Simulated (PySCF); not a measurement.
All of these have the formula C4H6O. Level of theory: PySCF, TDDFT PBE0/def2-SVPD, vertical, gas phase, core orbitals frozen in the response. Geometries: GFN2-xTB; one conformer of each isolated species. Triplets are in the Tamm–Dancoff approximation.

A. `C=C[C@@H]1CO1`
B. `O=CC1CC1`
C. `C1=CCOC1`
D. `C=CCC=O`

Lowest singlet levels (six at most, fewer where fewer were computed) with oscillator strengths:

1. 4.21 eV (f 0.005); 6.09 eV (f 0.062); 6.57 eV (f 0.073); 7.26 eV (f 0.019); 7.66 eV (f 0.031); 7.70 eV (f 0.008); T1 3.56 eV
2. 6.59 eV (f 0.056); 7.01 eV (f 0.404); 7.37 eV (f 0.057); 7.63 eV (f 0.010); 7.78 eV (f 0.003); 8.10 eV (f 0.018); T1 4.28 eV
3. 4.43 eV (f 0.000); 7.15 eV (f 0.105); 7.38 eV (f 0.002); 7.45 eV (f 0.087); 7.49 eV (f 0.147); 7.87 eV (f 0.022); T1 3.80 eV
4. 6.00 eV (f 0.075); 6.44 eV (f 0.004); 7.22 eV (f 0.000); 7.42 eV (f 0.027); 7.61 eV (f 0.018); 7.89 eV (f 0.189); T1 4.30 eV

Task: Match each spectrum to its molecule.

Result: 1 = D, 2 = A, 3 = B, 4 = C.
- A: S1 at 6.59 eV, HOMO-1→LUMO (75%), HOMO→LUMO (23%); Löwdin shares by element: HOMO carbon 66% or more, oxygen 14% (atoms not listed hold the other 19%); LUMO carbon 67% or more, hydrogen 11% or more (atoms not listed hold the other 22%); HOMO -7.50 and LUMO -0.13 eV.
- B: S1 at 4.43 eV, HOMO→LUMO (98%); S1 has the pattern of n→π* at C=O; HOMO -7.46 and LUMO -0.70 eV; point group Cs, 1 of its 6 listed states under f = 0.0005.
- C: S1 at 6.00 eV, HOMO→LUMO (92%); Löwdin shares by element: HOMO carbon 37% or more, oxygen 28% (atoms not listed hold the other 35%); LUMO carbon 69% or more, hydrogen 12% or more (atoms not listed hold the other 20%); HOMO -6.80 and LUMO 0.27 eV; point group C2v, 1 of its 6 listed states under f = 0.0005.
- D: S1 at 4.21 eV, HOMO→LUMO (85%); Löwdin shares by element: HOMO oxygen 46%, carbon 35% or more (atoms not listed hold the other 19%); LUMO carbon 52% or more, oxygen 27% (atoms not listed hold the other 21%); HOMO -7.45 and LUMO -1.14 eV.

Run times: 4 timed runs behind this (TDDFT PBE0/def2-SVPD; inputs of 11 atoms) needed 11 to 34 s of wall time each, on one thread (processor not recorded).
